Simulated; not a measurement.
Starting geometry of a relaxation: C(O)H2, start shape: T-shaped, trans H/O.

```xyz
4

C     -0.2746     0.0000    -0.0534
O     -0.2746     0.0000     1.2586
H     -0.2746     0.0000    -1.1519
H      0.8239     0.0000    -0.0534
```
Charge 0, spin multiplicity 1.

Level of theory: frozen-core CCSD(T)/def2-TZVP, restricted.

After 7 energy evaluations the energy has fallen by 73.7 kcal/mol and the intended bonds are there, in a shape that is trigonal planar. The end point (C2v): minimum.

Final distances C1–O2 1.209 Å, C1–H3 1.106 Å, C1–H4 1.106 Å; angles at C1 116, 122, 122°.

Bonds are judged by distance (1.2 times the sum of covalent radii, 1.32 for bridging hydrogen, 1.5 where pieces are held stiffly; atoms across a flat four-ring of two O, N, S or halogen bridges, and doubly bridged s-block atoms, are not joined).
